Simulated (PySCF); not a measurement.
## Spin-Hamiltonian simulation

Molecule: Isoxazole, C3H3NO.

Geometry:
```tsv
atom	x (Å)	y (Å)	z (Å)
C1	0.750	-0.208	0.103
C2	-0.448	-0.924	0.373
N3	-1.510	-0.228	0.061
O4	-1.048	0.959	-0.420
C5	0.284	0.970	-0.395
H6	1.780	-0.519	0.254
H7	-0.571	-1.926	0.784
H8	0.764	1.876	-0.760
```

Computational details: PBE0-D3(BJ)/def2-SVP geometry, B3LYP/pcJ-1 coupling constants, NMR shieldings at KT3/pcSseg-2/GIAO, in PySCF 2.14.0 with density-fitted response routines (non-relativistic Hamiltonian, one computed conformer, isolated molecule).

Referencing at the same level of theory: $^{1}$H (31.35 ppm) against TMS.

The 3-spin Hamiltonian (Zeeman plus full scalar coupling among like nuclei) was diagonalised exactly; lines are Lorentzian, 1.0 Hz wide, and the maxima above 3 % are listed with the tallest set to 100.

Peak list at 400 MHz for the spins H6/H7/H8:
```
    Hz    ppm  height
3381.0  8.452      88
3379.1  8.448      89
3229.0  8.072      88
3227.0  8.068      88
2537.9  6.345      54
2536.0  6.340     100
2534.1  6.335      54
```

**Question.** Extract the chemical shifts and coupling constants behind this pattern (give the signs of the calculation).

**Answer.** 
Shifts (ppm): H6 6.34, H7 8.07, H8 8.45.
Couplings (Hz): H6–H7: 2.0; H6–H8: 1.9; H7–H8: -0.4.
These are the parameters used. A line list fixes at most the relative signs, and those only where coupling is strong; other parameter sets or atom labellings may fit too, and couplings well below the line width leave little trace.

Unscaled 3J(H,H) at this level run about 10 % above measured values.

Wall times with 8 atoms in the input: B3LYP/pcJ-1 indirect spin-spin coupling, 14 s; KT3/pcSseg-2 NMR shielding, 20 s. They ran on one thread (processor not recorded). The times give a sense of scale, and aren't a controlled comparison.
